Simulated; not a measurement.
C2H4Cl (SMILES [CH2-]CCl), charge -1, singlet, at the geometry of the source list (a gas-phase anion, which may not be bound at this level); B97M-V/def2-SVP.

Input for the program:
Input:
```yaml
crystal:
  periodic: [false, false, false]
  atoms:
    - {symbol: C, position_ang: [-0.52440100, 0.29802200, 0.00000000]}
    - {symbol: C, position_ang: [0.98142600, 0.13821800, 0.00000000]}
    - {symbol: Cl, position_ang: [-1.34795400, -1.28958400, 0.00000000]}
    - {symbol: H, position_ang: [-0.86938000, 0.83203500, 0.88524800]}
    - {symbol: H, position_ang: [-0.86938000, 0.83203500, -0.88524800]}
    - {symbol: H, position_ang: [1.31484500, -0.40536400, 0.88539800]}
    - {symbol: H, position_ang: [1.31484500, -0.40536400, -0.88539800]}
basis:
  gaussian:
    orbitals: def2-SVP
hamiltonian:
  xc: {name: B97M-V}
total_charge: -1
```

What the program printed (banner, timings and long lists left out):

```
Functional definition: B97M-V
743 factors; their error is unknown
mean field evaluation 1: about -14646.7255 eV, gradient 4.0e1 eV
mean field evaluation 2: about -14622.7508 eV, gradient 8.4e1 eV
mean field evaluation 4: about -14651.1771 eV, gradient 8.1e0 eV
mean field evaluation 8: about -14651.3125 eV, gradient 2.4e-1 eV
mean field evaluation 16: about -14651.3126 eV, gradient 2.5e-5 eV
mean field -14651.31264473 eV, -538.4258086776 hartree, gradient 2.5e-5 eV, S^2 0.000000; 0 other end points of the search recorded, 0 dependent functions left out
reference -14651.31268199 eV, -538.4258100468 hartree; 17, 17 occupied and 49, 49 virtual orbitals, 743 factors
Total energy: -14651.31268199 eV, -538.4258100468 hartree
```
